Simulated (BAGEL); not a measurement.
# UHF/STO-3G (density fitting with qzvpp-jkfit) run of C3H6O− (SMILES CC[CH][O-])

Aim: the vertical ionisation energy of C3H6O− at UHF/STO-3G (density fitting with qzvpp-jkfit), from 2 runs. 

The results are computed with BAGEL 1.2.2.

1 further run of the same task is left out (set aside as unsound or not needed). Runs told in other sessions of the task aren't counted.

### Step 1. The molecule

The species is C3H6O− (10 atoms), meant as a doublet with charge -1. SMILES: `CC[CH][O-]`. Geometry: relaxed at GFN2-xTB. This is one conformer, not always the lowest.

Bond lengths: C1–C2 1.535 Å, C2–C3 1.516 Å, C3–O4 1.311 Å, C1–H5 1.095 Å, C1–H6 1.089 Å, C1–H7 1.091 Å, C2–H8 1.117 Å, C2–H9 1.095 Å, C3–H10 1.120 Å. Some angles: C1–C2–C3 112.0°, C2–C3–O4 121.2°, C1–C2–H8 106.8°, C1–C2–H9 109.4°, C3–C2–H8 113.5°, C3–C2–H9 108.3°, C2–C1–H5 111.9°, C2–C1–H6 110.3°, C2–C1–H7 109.9°, C2–C3–H10 112.5°.

### Step 2. The energy at UHF/STO-3G (density fitting with qzvpp-jkfit)

File hf.json:

```json
{ "bagel": [

{
  "title": "molecule",
  "basis": "sto-3g",
  "df_basis": "qzvpp-jkfit",
  "angstrom": true,
  "geometry": [
    { "atom": "C", "xyz": [       0.363980,       1.135380,      -0.134950 ] },
    { "atom": "C", "xyz": [      -0.558420,      -0.079510,       0.038240 ] },
    { "atom": "C", "xyz": [       0.212960,      -1.384460,       0.017210 ] },
    { "atom": "O", "xyz": [      -0.310610,      -2.475020,      -0.489220 ] },
    { "atom": "H", "xyz": [      -0.192810,       2.078380,      -0.108260 ] },
    { "atom": "H", "xyz": [       0.895030,       1.073770,      -1.084140 ] },
    { "atom": "H", "xyz": [       1.105630,       1.154710,       0.664370 ] },
    { "atom": "H", "xyz": [      -1.132750,       0.083150,       0.982160 ] },
    { "atom": "H", "xyz": [      -1.289710,      -0.099700,      -0.776400 ] },
    { "atom": "H", "xyz": [       0.906690,      -1.486700,       0.890980 ] }
  ]
},

{ "title": "uhf", "charge": -1, "nopen": 1 },

{ "title": "print", "file": "orbitals.molden", "orbitals": true }

]}
```

On the command line:

```sh
$ BAGEL_NUM_THREADS=1 BAGEL hf.json > hf.out
```

What it wrote:

```text
* using 1 threads per process

  ===============================================================
  ===============================================================

  *** Geometry ***

  { "atom" : "C", "xyz" : [      0.687823,      2.145557,     -0.255019 ] },
  { "atom" : "C", "xyz" : [     -1.055261,     -0.150252,      0.072263 ] },
  { "atom" : "C", "xyz" : [      0.402436,     -2.616250,      0.032522 ] },
  { "atom" : "O", "xyz" : [     -0.586968,     -4.677110,     -0.924492 ] },
  { "atom" : "H", "xyz" : [     -0.364358,      3.927569,     -0.204582 ] },
  { "atom" : "H", "xyz" : [      1.691362,      2.029131,     -2.048728 ] },
  { "atom" : "H", "xyz" : [      2.089338,      2.182086,      1.255477 ] },
  { "atom" : "H", "xyz" : [     -2.140587,      0.157131,      1.856013 ] },
  { "atom" : "H", "xyz" : [     -2.437199,     -0.188406,     -1.467183 ] },
  { "atom" : "H", "xyz" : [      1.713396,     -2.809456,      1.683708 ] },

  Number of auxiliary basis functions:      410

  Since a DF basis is specified, we compute 2- and 3-index integrals:
    o Being stored without compression. Storage requirement is 0.002 GB

  Number of basis functions:       26
  Number of electrons      :       32

    * METHOD: MOLECULE                             0.10

  *** Open-shell HF ***

  === Nuclear Repulsion ===
   113.7612362834

      * DIIS with orbital gradients will be used.

  === UHF iteration (sto-3g) ===
      0       -189.15537808          0.04091644           0.02
      1       -189.27555274          0.01667096           0.02
      2       -189.29161327          0.00608170           0.02
      3       -189.29553584          0.00309681           0.02
      4       -189.29816210          0.00220135           0.02
      5       -189.30052392          0.00059291           0.02
      6       -189.30072743          0.00013643           0.02
      7       -189.30074172          0.00006824           0.02
      8       -189.30074691          0.00004089           0.02
      9       -189.30074890          0.00001716           0.02
     10       -189.30074901          0.00000582           0.07
     11       -189.30074903          0.00000266           0.02
     12       -189.30074906          0.00000159           0.02
     13       -189.30074907          0.00000090           0.02
     14       -189.30074907          0.00000052           0.02
     15       -189.30074907          0.00000034           0.02
     16       -189.30074907          0.00000019           0.02
     17       -189.30074907          0.00000007           0.02
     18       -189.30074907          0.00000003           0.02
     19       -189.30074907          0.00000001           0.02
     20       -189.30074907          0.00000001           0.02
    * SCF iteration converged.

    * S^2 (UHF) is 0.7544

    * Permanent dipole moment:
           (    0.124492,    -1.793405,    -0.135223) a.u.

    * METHOD: UHF                                  0.47

    * METHOD: PRINT                                0.00

  ===============================================================
```

It took 0.81 s on 1 thread of Arm Neoverse V2, shared host; peak memory 0.083 GiB.

### Step 3. Singlet neutral C3H6O

File input.json:

```json
{ "bagel" : [

{
  "title" : "molecule",
  "basis" : "sto-3g",
  "df_basis" : "qzvpp-jkfit",
  "angstrom" : true,
  "geometry" : [
    { "atom" : "C", "xyz" : [       0.363980,       1.135380,      -0.134950 ] },
    { "atom" : "C", "xyz" : [      -0.558420,      -0.079510,       0.038240 ] },
    { "atom" : "C", "xyz" : [       0.212960,      -1.384460,       0.017210 ] },
    { "atom" : "O", "xyz" : [      -0.310610,      -2.475020,      -0.489220 ] },
    { "atom" : "H", "xyz" : [      -0.192810,       2.078380,      -0.108260 ] },
    { "atom" : "H", "xyz" : [       0.895030,       1.073770,      -1.084140 ] },
    { "atom" : "H", "xyz" : [       1.105630,       1.154710,       0.664370 ] },
    { "atom" : "H", "xyz" : [      -1.132750,       0.083150,       0.982160 ] },
    { "atom" : "H", "xyz" : [      -1.289710,      -0.099700,      -0.776400 ] },
    { "atom" : "H", "xyz" : [       0.906690,      -1.486700,       0.890980 ] }
  ]
},

{ "title" : "hf", "charge" : 0 },

{ "title" : "print", "file" : "orbitals.molden", "orbitals" : true }

]}
```

On the command line:

```sh
$ BAGEL_NUM_THREADS=1 BAGEL input.json > input.out
```

What it wrote:

```text
* using 1 threads per process

  ===============================================================
  ===============================================================

  *** Geometry ***

  { "atom" : "C", "xyz" : [      0.687823,      2.145557,     -0.255019 ] },
  { "atom" : "C", "xyz" : [     -1.055261,     -0.150252,      0.072263 ] },
  { "atom" : "C", "xyz" : [      0.402436,     -2.616250,      0.032522 ] },
  { "atom" : "O", "xyz" : [     -0.586968,     -4.677110,     -0.924492 ] },
  { "atom" : "H", "xyz" : [     -0.364358,      3.927569,     -0.204582 ] },
  { "atom" : "H", "xyz" : [      1.691362,      2.029131,     -2.048728 ] },
  { "atom" : "H", "xyz" : [      2.089338,      2.182086,      1.255477 ] },
  { "atom" : "H", "xyz" : [     -2.140587,      0.157131,      1.856013 ] },
  { "atom" : "H", "xyz" : [     -2.437199,     -0.188406,     -1.467183 ] },
  { "atom" : "H", "xyz" : [      1.713396,     -2.809456,      1.683708 ] },

  Number of auxiliary basis functions:      410

  Since a DF basis is specified, we compute 2- and 3-index integrals:
    o Being stored without compression. Storage requirement is 0.002 GB

  Number of basis functions:       26
  Number of electrons      :       32

    * METHOD: MOLECULE                             0.10

  *** RHF ***

  === Nuclear Repulsion ===
   113.7612362834

      * DIIS with orbital gradients will be used.

  === RHF iteration (sto-3g) ===
      0       -189.30721220          0.03049348           0.01
      1       -189.37832735          0.02835943           0.01
      2       -189.49444591          0.00211325           0.01
      3       -189.49654685          0.00072572           0.01
      4       -189.49683832          0.00031672           0.01
      5       -189.49688370          0.00008343           0.01
      6       -189.49688610          0.00001250           0.01
      7       -189.49688616          0.00000493           0.01
      8       -189.49688617          0.00000160           0.01
      9       -189.49688617          0.00000077           0.01
     10       -189.49688617          0.00000025           0.01
     11       -189.49688617          0.00000014           0.01
     12       -189.49688617          0.00000007           0.01
     13       -189.49688617          0.00000002           0.01
     14       -189.49688617          0.00000001           0.01
    * SCF iteration converged.

    * Permanent dipole moment:
           (   -0.145919,    -0.636261,    -0.313083) a.u.

    * METHOD: HF                                   0.19

    * METHOD: PRINT                                0.00

  ===============================================================
```

Run time: 0.52 s. Hardware: 1 thread of Arm Neoverse V2, shared host; peak memory 0.083 GiB.

### Step 4. Summary of results

Level: UHF/STO-3G (density fitting with qzvpp-jkfit).

| quantity | value |
| --- | --- |
| doublet C3H6O−: total energy | -189.30075 Eh |
| doublet C3H6O−: ⟨S²⟩ | 0.754 |
| singlet neutral C3H6O: total energy | -189.49689 Eh |
| singlet neutral C3H6O: dipole moment | 1.84 D |
| singlet neutral C3H6O: HOMO energy | -9.24 eV |
| singlet neutral C3H6O: LUMO energy | 6.59 eV |
| singlet neutral C3H6O: HOMO–LUMO gap | 15.84 eV |
| vertical detachment energy (to the singlet neutral) | -5.337 eV |

The species is unbound against losing an electron at this level, by 5.34 eV (−123 kcal/mol); missing correlation or diffuse functions can give that sign where the real anion is bound. In a minimal basis such a difference can be off by several eV, whatever the method.
